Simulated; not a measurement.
Molecular dynamics of ClH₄NSi

input.yaml

```yaml
crystal:
  periodic: [false, false, false]
  atoms:
    - { symbol: Si, position_ang: [0.111895, 0.047306, -0.082149] }
    - { symbol: "N", position_ang: [-0.037232, 0.360679, 1.621309] }
    - { symbol: H, position_ang: [-0.030691, 1.364358, 1.752856] }
    - { symbol: H, position_ang: [0.680014, -0.107663, 2.221969] }
    - { symbol: H, position_ang: [1.372065, -0.562452, 0.033294] }
    - { symbol: H, position_ang: [0.026538, 0.817839, -1.289141] }
    - { symbol: Cl, position_ang: [-0.915591, -1.917144, -0.397577] }
basis:
  gaussian: { orbitals: STO-3G }
hamiltonian:
  xc: lda
md:
  timestep: 0.25
  n_steps: 150
  ensemble: nve
  temperature: 400.0
  initial_velocities: maxwell_boltzmann
  seed: 530527
```

Command:

```bash
$ dft run input.yaml --threads 1 --pin off --max-ram 2048MiB --backend cpu --events-out ev --progress --plain --runs-dir out
```

It goes on from the last frame of an earlier run, with new velocities.

Output, in part (one step line in 3, the closing report, with atoms numbered from 0):

```
md step     0: t =     0.00 fs  T =   400.0 K  F+E_penalty+E_count = -21620.69424021 eV  E_kin = 0.258520 eV  conserved = -21620.43572021 eV  (21 SCF iters)
md step     3: t =     0.75 fs  T =   489.2 K  F+E_penalty+E_count = -21620.75185884 eV  E_kin = 0.316194 eV  conserved = -21620.43566500 eV  (19 SCF iters)
md step     6: t =     1.50 fs  T =   638.5 K  F+E_penalty+E_count = -21620.84836706 eV  E_kin = 0.412634 eV  conserved = -21620.43573270 eV  (19 SCF iters)
md step     9: t =     2.25 fs  T =   832.8 K  F+E_penalty+E_count = -21620.97413912 eV  E_kin = 0.538245 eV  conserved = -21620.43589438 eV  (19 SCF iters)
md step    12: t =     3.00 fs  T =  1036.7 K  F+E_penalty+E_count = -21621.10613919 eV  E_kin = 0.670046 eV  conserved = -21620.43609284 eV  (25 SCF iters)
md step    15: t =     3.75 fs  T =  1208.2 K  F+E_penalty+E_count = -21621.21707670 eV  E_kin = 0.780862 eV  conserved = -21620.43621465 eV  (24 SCF iters)
md step    18: t =     4.50 fs  T =  1322.0 K  F+E_penalty+E_count = -21621.29057881 eV  E_kin = 0.854398 eV  conserved = -21620.43618089 eV  (25 SCF iters)
md step    21: t =     5.25 fs  T =  1384.8 K  F+E_penalty+E_count = -21621.33104635 eV  E_kin = 0.894999 eV  conserved = -21620.43604714 eV  (25 SCF iters)
md step    24: t =     6.00 fs  T =  1424.5 K  F+E_penalty+E_count = -21621.35661108 eV  E_kin = 0.920679 eV  conserved = -21620.43593251 eV  (19 SCF iters)
md step    27: t =     6.75 fs  T =  1465.9 K  F+E_penalty+E_count = -21621.38331409 eV  E_kin = 0.947404 eV  conserved = -21620.43590977 eV  (19 SCF iters)
md step    30: t =     7.50 fs  T =  1514.6 K  F+E_penalty+E_count = -21621.41484508 eV  E_kin = 0.978874 eV  conserved = -21620.43597088 eV  (19 SCF iters)
md step    33: t =     8.25 fs  T =  1558.7 K  F+E_penalty+E_count = -21621.44342926 eV  E_kin = 1.007378 eV  conserved = -21620.43605150 eV  (24 SCF iters)
md step    36: t =     9.00 fs  T =  1581.6 K  F+E_penalty+E_count = -21621.45829406 eV  E_kin = 1.022202 eV  conserved = -21620.43609232 eV  (24 SCF iters)
md step    39: t =     9.75 fs  T =  1574.8 K  F+E_penalty+E_count = -21621.45384884 eV  E_kin = 1.017776 eV  conserved = -21620.43607329 eV  (24 SCF iters)
md step    42: t =    10.50 fs  T =  1542.4 K  F+E_penalty+E_count = -21621.43285217 eV  E_kin = 0.996851 eV  conserved = -21620.43600132 eV  (24 SCF iters)
md step    45: t =    11.25 fs  T =  1499.2 K  F+E_penalty+E_count = -21621.40484435 eV  E_kin = 0.968912 eV  conserved = -21620.43593283 eV  (25 SCF iters)
md step    48: t =    12.00 fs  T =  1457.5 K  F+E_penalty+E_count = -21621.37790317 eV  E_kin = 0.941951 eV  conserved = -21620.43595226 eV  (25 SCF iters)
md step    51: t =    12.75 fs  T =  1412.4 K  F+E_penalty+E_count = -21621.34884822 eV  E_kin = 0.912830 eV  conserved = -21620.43601849 eV  (25 SCF iters)
md step    54: t =    13.50 fs  T =  1350.7 K  F+E_penalty+E_count = -21621.30895507 eV  E_kin = 0.872953 eV  conserved = -21620.43600212 eV  (25 SCF iters)
md step    57: t =    14.25 fs  T =  1275.0 K  F+E_penalty+E_count = -21621.25991584 eV  E_kin = 0.824026 eV  conserved = -21620.43589016 eV  (25 SCF iters)
md step    60: t =    15.00 fs  T =  1207.3 K  F+E_penalty+E_count = -21621.21604805 eV  E_kin = 0.780262 eV  conserved = -21620.43578576 eV  (24 SCF iters)
md step    63: t =    15.75 fs  T =  1169.4 K  F+E_penalty+E_count = -21621.19155559 eV  E_kin = 0.755788 eV  conserved = -21620.43576760 eV  (25 SCF iters)
md step    66: t =    16.50 fs  T =  1166.0 K  F+E_penalty+E_count = -21621.18943811 eV  E_kin = 0.753601 eV  conserved = -21620.43583688 eV  (25 SCF iters)
md step    69: t =    17.25 fs  T =  1182.8 K  F+E_penalty+E_count = -21621.20041570 eV  E_kin = 0.764469 eV  conserved = -21620.43594667 eV  (25 SCF iters)
md step    72: t =    18.00 fs  T =  1195.9 K  F+E_penalty+E_count = -21621.20895912 eV  E_kin = 0.772918 eV  conserved = -21620.43604114 eV  (23 SCF iters)
md step    75: t =    18.75 fs  T =  1184.1 K  F+E_penalty+E_count = -21621.20134028 eV  E_kin = 0.765276 eV  conserved = -21620.43606401 eV  (24 SCF iters)
md step    78: t =    19.50 fs  T =  1142.0 K  F+E_penalty+E_count = -21621.17404795 eV  E_kin = 0.738080 eV  conserved = -21620.43596750 eV  (23 SCF iters)
md step    81: t =    20.25 fs  T =  1088.5 K  F+E_penalty+E_count = -21621.13928470 eV  E_kin = 0.703466 eV  conserved = -21620.43581884 eV  (23 SCF iters)
md step    84: t =    21.00 fs  T =  1051.3 K  F+E_penalty+E_count = -21621.11525128 eV  E_kin = 0.679437 eV  conserved = -21620.43581395 eV  (24 SCF iters)
md step    87: t =    21.75 fs  T =  1031.6 K  F+E_penalty+E_count = -21621.10270293 eV  E_kin = 0.666714 eV  conserved = -21620.43598852 eV  (24 SCF iters)
md step    90: t =    22.50 fs  T =   998.3 K  F+E_penalty+E_count = -21621.08133850 eV  E_kin = 0.645213 eV  conserved = -21620.43612555 eV  (24 SCF iters)
md step    93: t =    23.25 fs  T =   927.1 K  F+E_penalty+E_count = -21621.03525006 eV  E_kin = 0.599162 eV  conserved = -21620.43608810 eV  (24 SCF iters)
md step    96: t =    24.00 fs  T =   826.9 K  F+E_penalty+E_count = -21620.97038629 eV  E_kin = 0.534442 eV  conserved = -21620.43594411 eV  (24 SCF iters)
md step    99: t =    24.75 fs  T =   729.1 K  F+E_penalty+E_count = -21620.90701768 eV  E_kin = 0.471208 eV  conserved = -21620.43580995 eV  (24 SCF iters)
md step   102: t =    25.50 fs  T =   662.8 K  F+E_penalty+E_count = -21620.86410347 eV  E_kin = 0.428349 eV  conserved = -21620.43575456 eV  (24 SCF iters)
md step   105: t =    26.25 fs  T =   639.6 K  F+E_penalty+E_count = -21620.84919271 eV  E_kin = 0.413391 eV  conserved = -21620.43580217 eV  (24 SCF iters)
md step   108: t =    27.00 fs  T =   648.9 K  F+E_penalty+E_count = -21620.85528099 eV  E_kin = 0.419356 eV  conserved = -21620.43592488 eV  (24 SCF iters)
md step   111: t =    27.75 fs  T =   665.6 K  F+E_penalty+E_count = -21620.86619855 eV  E_kin = 0.430201 eV  conserved = -21620.43599738 eV  (24 SCF iters)
md step   114: t =    28.50 fs  T =   678.3 K  F+E_penalty+E_count = -21620.87425662 eV  E_kin = 0.438382 eV  conserved = -21620.43587436 eV  (21 SCF iters)
md step   117: t =    29.25 fs  T =   713.3 K  F+E_penalty+E_count = -21620.89666359 eV  E_kin = 0.460979 eV  conserved = -21620.43568437 eV  (24 SCF iters)
md step   120: t =    30.00 fs  T =   806.2 K  F+E_penalty+E_count = -21620.95679569 eV  E_kin = 0.521022 eV  conserved = -21620.43577346 eV  (24 SCF iters)
md step   123: t =    30.75 fs  T =   939.6 K  F+E_penalty+E_count = -21621.04337055 eV  E_kin = 0.607294 eV  conserved = -21620.43607642 eV  (24 SCF iters)
md step   126: t =    31.50 fs  T =  1055.8 K  F+E_penalty+E_count = -21621.11857146 eV  E_kin = 0.682382 eV  conserved = -21620.43618962 eV  (24 SCF iters)
md step   129: t =    32.25 fs  T =  1130.9 K  F+E_penalty+E_count = -21621.16691313 eV  E_kin = 0.730893 eV  conserved = -21620.43601996 eV  (24 SCF iters)
md step   132: t =    33.00 fs  T =  1197.5 K  F+E_penalty+E_count = -21621.20969520 eV  E_kin = 0.773912 eV  conserved = -21620.43578319 eV  (21 SCF iters)
md step   135: t =    33.75 fs  T =  1304.4 K  F+E_penalty+E_count = -21621.27867869 eV  E_kin = 0.843003 eV  conserved = -21620.43567568 eV  (24 SCF iters)
md step   138: t =    34.50 fs  T =  1474.3 K  F+E_penalty+E_count = -21621.38860483 eV  E_kin = 0.952847 eV  conserved = -21620.43575755 eV  (24 SCF iters)
md step   141: t =    35.25 fs  T =  1688.9 K  F+E_penalty+E_count = -21621.52752791 eV  E_kin = 1.091554 eV  conserved = -21620.43597355 eV  (23 SCF iters)
md step   144: t =    36.00 fs  T =  1900.1 K  F+E_penalty+E_count = -21621.66419068 eV  E_kin = 1.228012 eV  conserved = -21620.43617897 eV  (23 SCF iters)
md step   147: t =    36.75 fs  T =  2060.4 K  F+E_penalty+E_count = -21621.76785933 eV  E_kin = 1.331650 eV  conserved = -21620.43620915 eV  (23 SCF iters)
md step   150: t =    37.50 fs  T =  2157.3 K  F+E_penalty+E_count = -21621.83027819 eV  E_kin = 1.394233 eV  conserved = -21620.43604503 eV  (21 SCF iters)
Total energy: -21621.83029734 eV, -794.5876076244 hartree
Atom 0 at     0.164520    -0.061401    -0.023868 Å, force    -0.703548    -0.417993    -1.141124 eV/Å
Atom 1 at     0.026942     0.472839     1.555292 Å, force    -0.693507     0.692126     0.056799 eV/Å
Atom 2 at    -0.905865     0.830058     1.810520 Å, force    -0.292653     0.265428     0.099131 eV/Å
Atom 3 at     0.524654     0.234852     2.407778 Å, force     0.883187    -0.651334     0.544424 eV/Å
Atom 4 at     1.515205    -0.264242    -0.494707 Å, force     0.237323    -0.139386     0.206078 eV/Å
Atom 5 at    -0.537621     0.935349    -0.832194 Å, force     0.099225    -0.234192     0.087500 eV/Å
Atom 6 at    -0.941365    -1.881706    -0.422568 Å, force     0.469973     0.485352     0.147192 eV/Å
Dipole moment:     0.282421     0.548523     0.409226 e Å
```

All steps were run. The conserved energy stayed within 0.073 meV per atom of its start (net change -0.046 meV per atom), so the integration is sound. The kinetic energy rose, since the run started high on the potential surface and went downhill. A run of 0.037 ps of so small a system gives no equilibrium averages. Limits of this set-up: minimal basis.

The same pairs are bonded in the first frame and the last. Pairs count as bonded within 1.25 times the sum of covalent radii (0.12 Å more for H–H).

Last frame:

```xyz
7
Properties=species:S:1:pos:R:3
Si 0.165 -0.061 -0.024
N 0.027 0.473 1.555
H -0.906 0.830 1.810
H 0.525 0.235 2.408
H 1.515 -0.264 -0.495
H -0.538 0.935 -0.832
Cl -0.941 -1.882 -0.423
```

Run time: 110 s on 1 thread of Arm Neoverse V1, with other jobs on the host, peak memory 0.076 GiB.
